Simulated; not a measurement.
Volume per atom (Å³) in related cells

A. Cu (fcc, Fm-3m)
B. Rh (fcc, Fm-3m)
C. Mo (bcc, Im-3m)
D. Ru (hcp, P6₃/mmc)

Plane-wave PAW calculations with the program, its default PAW set. Each column's cells are at rest at that level; cells on a host keep its relaxed lattice. No structure search was made; lower ones may exist.

| system | PBE |
|---|---|
| A | 11.96 |
| B | 14.07 |
| C | 15.79 |
| D | 13.78 |

With PBE the value is lowest for A and highest for C.
